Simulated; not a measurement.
Born–Oppenheimer molecular dynamics of C3H5NO2 (11 atoms, charge 0, multiplicity 1). It starts at the highest image of a converged band. Of that band: Neighbouring images differ by up to 2.6 eV, so the band resolves the path poorly. A vibrational analysis at the climbing image gives one clearly imaginary mode, 1634i cm⁻¹: a first-order saddle point.

The calculation used an electronic-structure code, RKS B3LYP-D4/def2-SVP.

| Property | Result |
| --- | --- |
| ensemble | NVE (velocity Verlet) |
| time step | 0.5 fs |
| steps asked | 191 |
| starting velocities drawn for | 100 K |
| seed | 5617 |

First frame:

```xyz
11
Properties=species:S:1:pos:R:3
C -0.501 -0.833 1.496
N 0.507 -0.122 0.859
C 0.529 0.397 -0.348
O 1.738 0.892 -0.762
C -0.640 0.512 -1.194
O -1.729 0.011 -0.952
H 0.791 -1.245 1.114
H -1.499 -0.938 1.063
H -0.325 -0.986 2.564
H 1.675 1.125 -1.698
H -0.481 1.131 -2.120
```

(1) What does the run give?

(2) What happens to the structure?

(3) How do temperature and energy run in time?

Answers

(1) The run went to its last step.

| Quantity | Value |
| --- | --- |
| steps done | 191 |
| time covered | 95.5 fs |
| mean temperature over the second half | 1187 K |
| spread of the potential energy over the second half | 45.3 meV per atom |
| mean potential energy of the second half above the start | -115.2 meV per atom |

The conserved energy stayed within 1 meV per atom of its start (net change -0.054 meV per atom), so the integration is sound. The kinetic energy rose, since the run started high on the potential surface and went downhill. A run of 0.096 ps of so small a system gives no equilibrium averages. The orbitals stay closed-shell, which can raise the energy where a bond breaks towards radicals; this wasn't checked here.

(2) Between its relaxed ends the band would form N2–H7 and break C1–H7. These pairs go: N2–H7 1.19 → 2.54 Å, C1–H7 1.41 → 1.27 Å. In the last frame they stand as before the step (other bonds may differ from the relaxed reactants and products). These pairs come and go: their bonding changes 10 times, last at 84 of 96 fs, so the outcome isn't settled. It ends as one piece, C3H5NO2. Pairs count as bonded within 1.25 times the sum of covalent radii (0.12 Å more for H–H). This is one draw of velocities; another would differ in detail.

(3) 
```
time (fs)  T (K)  potential energy less start (eV)  conserved less start (meV/atom)
      0.0    100                             0.000                             0.00
      4.5     65                             0.041                             0.02
      9.0    218                            -0.136                             0.12
     13.5   1634                            -1.787                            -0.25
     18.0   1561                            -1.702                            -0.15
     22.5    687                            -0.683                             0.03
     27.0    608                            -0.585                             0.55
     31.5   1252                            -1.340                            -0.02
     36.0   1666                            -1.825                            -0.34
     40.5    732                            -0.738                            -0.29
     45.0    709                            -0.709                             0.02
     49.5   1616                            -1.765                            -0.18
     54.0   1407                            -1.520                             0.03
     58.5    446                            -0.400                             0.22
     63.0   1592                            -1.740                            -0.37
     67.5   1556                            -1.696                            -0.23
     72.0    809                            -0.826                            -0.12
     76.5    663                            -0.653                             0.25
     81.0   1426                            -1.544                            -0.09
     85.5   1622                            -1.775                            -0.40
     90.0    801                            -0.821                            -0.43
     94.5    977                            -1.021                            -0.01
```

Time of the run: 15 min on 2 threads of Arm Neoverse N1, with other jobs on the host, peak memory 0.24 GiB.
